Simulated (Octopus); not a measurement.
# H2S (hydrogen sulfide), step by step, part 2 of 4

Octopus 16.4. Earlier steps stand in the parts before.

## 3. The doublet cation: energy and forces at UPBE (scalar, in the pseudopotentials, hscv_lda potentials, box margin 4.5 angstrom, extra states 0, grid spacing 0.195 angstrom, mix field default) (run 2)

geometry.xyz

```xyz
3

S      0.495500    -0.280600     0.243900
H      0.097900     0.997700     0.162400
H     -0.593400    -0.717100    -0.406300
```

Started as:

```console
OMP_NUM_THREADS=1 octopus > gs.log
```

What it wrote:

```text
Version                : 16.4
************************** Calculation Mode **************************
Input: [CalculationMode = gs]
Input: [SpinComponents = polarized]
******************************* Space ********************************
Octopus will run in 3 dimension(s).
Octopus will treat the system as periodic in 0 dimension(s).
Input: [AllElectronType = no]
Input: [PseudopotentialSet = hscv_lda]
Reading Coordinates from geometry.xyz
****************************** Species *******************************
** Warning:
**   Eigenstate for l =  1 is not normalized
**   (abs(1 - norm) =     0.000011)
** Warning:
**   Eigenstate for l =  2 is not normalized
**   (abs(1 - norm) =     0.028602)
  Species 'S'
    type             : pseudopotential
    file format      : QSO
    valence charge   : 6.0
    atomic number    :  16
    form on file     : semilocal
    orbital origin   : from file
    lmax             : 2
    llocal           : 2
    projectors per l : 1
    total projectors : 2
    application form : kleinman-bylander
    orbitals         :  2
    bound orbitals   :  2
** Warning:
**   Eigenstate for l =  0 is not normalized
**   (abs(1 - norm) =     0.028018)
  Species 'H'
    type             : pseudopotential
    file format      : QSO
    valence charge   : 1.0
    atomic number    :   1
    form on file     : semilocal
    orbital origin   : from file
    lmax             : 0
    llocal           : 0
    projectors per l : 1
    total projectors : 0
    application form : local
    orbitals         :  1
    bound orbitals   :  1
***************************** Symmetries *****************************
Symmetry elements : (sigma)
Symmetry group    : Cs
Input: [CurvMethod = curv_affine]
Input: [DerivativesStencil = stencil_star]
Input: [SmearingFunction = semiconducting]
Input: [SymmetrizeDensity = no]
******************************* States *******************************
Total electronic charge  =        7.000
Number of states         =        4
States block-size        =        4
************************** Parallelization ***************************
Info: Octopus will run in *serial*
******************************** Grid ********************************
Simulation Box:
  Type = minimum
  Radius  [A] =   4.500
Main mesh:
  Spacing [A] = ( 0.195, 0.195, 0.195)    volume/point [A^3] =      0.00741
  # inner mesh =      72171
  # total mesh =     105116
  Grid Cutoff [eV] =   988.902370    Grid Cutoff [Ry] =    72.682990
Input: [StatesPack = yes]
** Warning:
**   The XCFunctional that you selected does not match the one used
**   to generate the pseudopotentials.
Input: [StatesOrthogonalization = cholesky_serial]
**************************** Theory Level ****************************
Input: [TheoryLevel = kohn_sham]
Exchange-correlation:
  Exchange
    Perdew, Burke & Ernzerhof (GGA)
  Correlation
    Perdew, Burke & Ernzerhof (GGA)
****************************** Hartree *******************************
Input: [DressedOrbitals = no]
The chosen Poisson solver is 'interpolating scaling functions'
Input: [FilterPotentials = filter_TS]
Info: Pseudopotential for S
  Radii for localized parts:
    local part     =  1.5 A
    non-local part =  1.2 A
    orbitals       =  4.6 A
Info: Pseudopotential for H
  Radii for localized parts:
    local part     =  1.1 A
    non-local part =  0.0 A
    orbitals       =  1.9 A
Input: [RelativisticCorrection = non_relativistic]
Input: [DFTULevel = dft_u_none]
Input: [MagneticConstrain = 0]
****************** Approximate memory requirements *******************
Mesh
  global  :       0.8 MiB
  local   :       3.2 MiB
  total   :       4.0 MiB
States
  real    :       6.4 MiB (par_kpoints + par_states + par_domains)
  complex :      12.8 MiB (par_kpoints + par_states + par_domains)
Info: Generating external potential
      done.
Input: [InteractionTiming = timing_exact]
Info: Octopus initialization completed.
Info: Starting calculation mode.
Info: Allocating ground state wave-functions
      Block       1 contains       4 states:       1 -       4
Info: Ground-state allocation done.
**************************** Eigensolver *****************************
Input: [Eigensolver = cg]
Input: [Preconditioner = pre_filter]
Input: [PreconditionerFilterFactor = 0.5000]
Input: [SubspaceDiagonalization = standard]
Input: [MixField = potential] (what to mix during SCF cycles)
Input: [MixingScheme = broyden]
Info: Mixing uses    4 steps and restarts after   20 steps.
Input: [LCAOStart = lcao_states]
Input: [LCAOScaleFactor = 1.000]
Input: [LCAOMaximumOrbitalRadius = 10.58 A]
Input: [GuessMagnetDensity = ferromagnetic]
Info: Unnormalized total charge =      7.704352
Info: Renormalized total charge =      7.000000
Total Magnetic Moment:
 mz =   3.460673
Local Magnetic Moments (sphere radius [A] =   0.671):
 Ion                    mz
   1         S       0.114606
   2         H       0.473248
   3         H       0.466854
Info: Setting up Hamiltonian.
Info: Performing initial LCAO calculation with      4 orbitals.
Info: Getting Hamiltonian matrix elements.
Eigenvalues [eV]
 #st  Spin   Eigenvalue      Occupation
   1   up   -37.518621       1.000000
   1   dn   -35.915435       1.000000
   2   up   -14.945618       1.000000
   2   dn    -1.190621       1.000000
   3   up   -12.543897       1.000000
   3   dn    18.808235       1.000000
   4   up    -3.133972       1.000000
   4   dn    20.016924       0.000000
Info: Ground-state restart information will be written to 'restart/gs'.
Info: SCF using real wavefunctions.
Info: Starting SCF iteration.
*********************** SCF CYCLE ITER #    1 ************************
 etot  = -3.45464986E+02 abs_ev   =  1.00E+02 rel_ev   =  5.37E-01
 ediff =        1.27E+01 abs_dens =  5.18E+00 rel_dens =  7.40E-01
Converged eigenvectors: 0
#  State  Spin  Eigenvalue [eV]  Occupation    Error
      1    up      -38.541076    1.000000   ( 7.7E-02)
      1    dn      -36.737089    1.000000   ( 1.3E-01)
      2    up      -28.074288    1.000000   ( 3.5E-01)
      3    up      -26.661800    1.000000   ( 2.7E-01)
      2    dn      -24.231928    1.000000   ( 3.4E-01)
      3    dn      -20.968965    1.000000   ( 9.0E-01)
      4    up      -11.469215    1.000000   ( 3.1E-01)
      4    dn        4.696202    0.000000   ( 1.1E+00)
                                           ^
Total Magnetic Moment:
 mz =   1.000000
Local Magnetic Moments (sphere radius [A] =   0.671):
 Ion                    mz
   1         S       0.089439
   2         H       0.152341
   3         H       0.237367
*********************** SCF CYCLE ITER #    2 ************************
 etot  = -3.35838431E+02 abs_ev   =  1.85E+01 rel_ev   =  1.10E-01
 ediff =        3.54E-01 abs_dens =  2.43E+00 rel_dens =  3.48E-01
Converged eigenvectors: 0
#  State  Spin  Eigenvalue [eV]  Occupation    Error
      1    dn      -34.395385    1.000000   ( 3.8E-02)
      1    up      -33.944928    1.000000   ( 8.4E-02)
      2    dn      -24.493450    1.000000   ( 1.4E-01)
      3    dn      -23.461528    1.000000   ( 5.7E-02)
      2    up      -22.838434    1.000000   ( 2.6E-01)
      3    up      -22.492223    1.000000   ( 2.2E-01)
      4    dn       -6.585502    1.000000   ( 3.7E-01)
      4    up       -3.464390    0.000000   ( 4.3E-01)
                                                              ^
Total Magnetic Moment:
 mz =  -1.000000
Local Magnetic Moments (sphere radius [A] =   0.671):
 Ion                    mz
   1         S      -0.102511
   2         H      -0.070196
   3         H      -0.173614
[eigenvalue tables of the cycles between left out]
*********************** SCF CYCLE ITER #    3 ************************
 etot  = -3.49666073E+02 abs_ev   =  1.40E+00 rel_ev   =  8.23E-03
 ediff =        5.08E-01 abs_dens =  2.21E+00 rel_dens =  3.15E-01
*********************** SCF CYCLE ITER #    4 ************************
 etot  = -2.85791751E+02 abs_ev   =  3.26E+01 rel_ev   =  2.38E-01
 ediff =        2.35E+00 abs_dens =  2.02E+00 rel_dens =  2.89E-01
*********************** SCF CYCLE ITER #    5 ************************
 etot  = -2.74784363E+02 abs_ev   =  3.29E+00 rel_ev   =  2.46E-02
 ediff =        4.05E-01 abs_dens =  6.41E-01 rel_dens =  9.16E-02
*********************** SCF CYCLE ITER #    6 ************************
 etot  = -2.80006373E+02 abs_ev   =  3.46E+00 rel_ev   =  2.52E-02
 ediff =        1.92E-01 abs_dens =  1.53E-01 rel_dens =  2.19E-02
*********************** SCF CYCLE ITER #    7 ************************
 etot  = -3.08408568E+02 abs_ev   =  1.53E+01 rel_ev   =  1.01E-01
 ediff =        1.04E+00 abs_dens =  9.43E-01 rel_dens =  1.35E-01
*********************** SCF CYCLE ITER #    8 ************************
 etot  = -3.03169922E+02 abs_ev   =  3.07E+00 rel_ev   =  2.06E-02
 ediff =        1.93E-01 abs_dens =  1.65E-01 rel_dens =  2.35E-02
*********************** SCF CYCLE ITER #    9 ************************
 etot  = -3.00847006E+02 abs_ev   =  1.19E+00 rel_ev   =  8.04E-03
 ediff =        8.54E-02 abs_dens =  7.86E-02 rel_dens =  1.12E-02
*********************** SCF CYCLE ITER #   10 ************************
 etot  = -3.01124145E+02 abs_ev   =  2.48E-01 rel_ev   =  1.67E-03
 ediff =        1.02E-02 abs_dens =  3.39E-02 rel_dens =  4.84E-03
*********************** SCF CYCLE ITER #   11 ************************
 etot  = -3.01425819E+02 abs_ev   =  1.96E-01 rel_ev   =  1.32E-03
 ediff =        1.11E-02 abs_dens =  1.50E-02 rel_dens =  2.14E-03
*********************** SCF CYCLE ITER #   12 ************************
 etot  = -3.01517058E+02 abs_ev   =  5.42E-02 rel_ev   =  3.64E-04
 ediff =        3.35E-03 abs_dens =  1.11E-02 rel_dens =  1.59E-03
*********************** SCF CYCLE ITER #   13 ************************
 etot  = -3.01387826E+02 abs_ev   =  8.88E-02 rel_ev   =  5.97E-04
 ediff =        4.75E-03 abs_dens =  4.15E-03 rel_dens =  5.93E-04
*********************** SCF CYCLE ITER #   14 ************************
 etot  = -3.01350009E+02 abs_ev   =  3.27E-02 rel_ev   =  2.20E-04
 ediff =        1.39E-03 abs_dens =  1.41E-03 rel_dens =  2.02E-04
*********************** SCF CYCLE ITER #   15 ************************
 etot  = -3.01351173E+02 abs_ev   =  1.52E-03 rel_ev   =  1.02E-05
 ediff =        4.28E-05 abs_dens =  1.15E-03 rel_dens =  1.64E-04
*********************** SCF CYCLE ITER #   16 ************************
 etot  = -3.01355842E+02 abs_ev   =  1.20E-03 rel_ev   =  8.08E-06
 ediff =        1.72E-04 abs_dens =  3.85E-04 rel_dens =  5.49E-05
*********************** SCF CYCLE ITER #   17 ************************
 etot  = -3.01357425E+02 abs_ev   =  5.28E-04 rel_ev   =  3.55E-06
 ediff =        5.82E-05 abs_dens =  1.52E-04 rel_dens =  2.17E-05
*********************** SCF CYCLE ITER #   18 ************************
 etot  = -3.01357938E+02 abs_ev   =  4.22E-05 rel_ev   =  2.84E-07
 ediff =        1.88E-05 abs_dens =  7.66E-05 rel_dens =  1.09E-05
*********************** SCF CYCLE ITER #   19 ************************
 etot  = -3.01357303E+02 abs_ev   =  5.30E-04 rel_ev   =  3.57E-06
 ediff =        2.33E-05 abs_dens =  3.77E-05 rel_dens =  5.38E-06
*********************** SCF CYCLE ITER #   20 ************************
 etot  = -3.01356737E+02 abs_ev   =  3.11E-04 rel_ev   =  2.09E-06
 ediff =        2.08E-05 abs_dens =  2.89E-05 rel_dens =  4.12E-06
*********************** SCF CYCLE ITER #   21 ************************
 etot  = -3.01356683E+02 abs_ev   =  3.25E-05 rel_ev   =  2.18E-07
 ediff =        1.98E-06 abs_dens =  3.88E-06 rel_dens =  5.54E-07
Converged eigenvectors: 0
#  State  Spin  Eigenvalue [eV]  Occupation    Error
      1    up      -28.525792    1.000000   ( 6.2E-07)
      1    dn      -27.534399    1.000000   ( 7.9E-07)
      2    up      -19.978166    1.000000   ( 1.0E-06)
      2    dn      -19.749090    1.000000   ( 5.4E-07)
      3    up      -18.188947    1.000000   ( 2.6E-07)
      3    dn      -17.815928    1.000000   ( 7.6E-07)
      4    up      -16.873253    1.000000   ( 7.8E-07)
      4    dn      -14.306849    0.000000   ( 5.4E-07)
                                                         ^
Total Magnetic Moment:
 mz =   1.000000
Local Magnetic Moments (sphere radius [A] =   0.671):
 Ion                    mz
   1         S       0.207407
   2         H      -0.004747
   3         H      -0.005191
*********************** SCF CYCLE ITER #   22 ************************
 etot  = -3.01356633E+02 abs_ev   =  1.71E-05 rel_ev   =  1.15E-07
 ediff =        1.85E-06 abs_dens =  3.29E-06 rel_dens =  4.70E-07
Converged eigenvectors: 0
#  State  Spin  Eigenvalue [eV]  Occupation    Error
      1    up      -28.525789    1.000000   ( 5.3E-07)
      1    dn      -27.534393    1.000000   ( 6.8E-07)
      2    up      -19.978167    1.000000   ( 7.1E-07)
      2    dn      -19.749088    1.000000   ( 4.4E-07)
      3    up      -18.188947    1.000000   ( 1.5E-07)
      3    dn      -17.815925    1.000000   ( 5.5E-07)
      4    up      -16.873249    1.000000   ( 5.8E-07)
      4    dn      -14.306841    0.000000   ( 3.6E-07)
                                                         ^
Total Magnetic Moment:
 mz =   1.000000
Local Magnetic Moments (sphere radius [A] =   0.671):
 Ion                    mz
   1         S       0.207407
   2         H      -0.004747
   3         H      -0.005191
Info: SCF converged in   22 iterations
** Warning:
**   Some of the states are not fully converged!
Info: Number of matrix-vector products:       1537
Octopus emitted 5 warnings.
```

Wall time 7.8 s (1 thread of Arm Neoverse V2, shared host); peak memory 0.092 GiB.

Runs 3 to 7 aren't shown in full; the table further down has their settings and results.

[end of part 2 of 4]
